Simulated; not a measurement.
A basis-limit estimate, worked out

An elementary step of C₂H₅ClF (charge -1), closed shell ([C₂H₅Cl ([CH3][CH2][Cl]) + F]⁻ → [C₂H₄ ([CH2][CH2]) + Cl + HF]⁻; bonds formed: H4–F5; bonds broken: Cl1–C2, C3–H4). “Start” is the structure reached by relaxing down from the saddle towards the reactants; PBE0-D4/def2-TZVPD structures. The saddle:

Cl1  (2.457, -0.554, -0.836)
C2  (0.520, 0.017, -0.642)
C3  (-0.086, -0.159, 0.645)
H4  (-1.350, 0.300, 0.475)
F5  (-2.477, 0.699, 0.364)
H6  (0.113, -0.599, -1.439)
H7  (0.645, 1.047, -0.963)
H8  (-0.179, -1.201, 0.958)
H9  (0.356, 0.450, 1.436)
(Å)

Computed with an electronic-structure code (basis: def2-TZVPPD and def2-QZVPPD); correlated methods freeze the cores.

Energies in eV:

| quantity | saddle | start |
| --- | --- | --- |
| Hartree–Fock, triple zeta (X = 3) | -17351.43767 | -17351.90642 |
| Hartree–Fock, quadruple zeta (X = 4) | -17351.96005 | -17352.43064 |
| MP2 correlation, X = 3 | -23.13320 | -22.91470 |
| MP2 correlation, X = 4 | -24.88922 | -24.66920 |
| CCSD(T) correlation, X = 3 | -25.01477 | -24.79581 |

Q: Work out the barrier at the basis limit: extrapolate Hartree–Fock as E(X) = E∞ + A exp(−7.88 √X) and the MP2 correlation as E(X) = E∞ + B X^−2.97 (the exponents that Neese and Valeev fitted for def2-TZVPP and QZVPP, reused here for the diffuse sets), then add CCSD(T) − MP2 in triple zeta.

A: Each step is linear, so take the differences first (saddle − start): Hartree–Fock 0.46875 (X = 3) and 0.47059 (X = 4); MP2 correlation -0.21850 and -0.22002; CCSD(T) correlation -0.21896.
Two points give E∞ = E(4) + w [E(4) − E(3)], with w = 1/(exp(7.88 (2 − √3)) − 1) = 0.1377 for Hartree–Fock and w = 1/((4/3)^2.97 − 1) = 0.7407 for the correlation.
Hartree–Fock: 0.47059 + 0.1377 × 0.00184 = 0.4708 eV.
MP2 correlation: -0.22002 + 0.7407 × (-0.00152) = -0.2211 eV.
CCSD(T) − MP2: -0.21896 − (-0.21850) = -0.0005 eV.
Sum: 0.4708 + (-0.2211) + (-0.0005) = 0.2492 eV, or 5.75 kcal/mol. Plain CCSD(T) in triple zeta gives 0.2498 eV, so the larger basis shifts the result by -0.0006 eV.

The T1 diagnostic stays at or below 0.016.

Labels in which every atom is bracketed show which atoms are joined, not bond orders.

For scale, one of the runs: CCSD(T)/def2-TZVPPD, 250 basis functions, launched by `dft run in.yaml --threads 4 --pin off --events-out ev --progress --plain --max-ram 9574MiB`. Time: 92 s of wall clock on 4 CPU threads of a Oxide Virtual Turin-like; the host was shared. Peak host memory: 5.4 GiB.
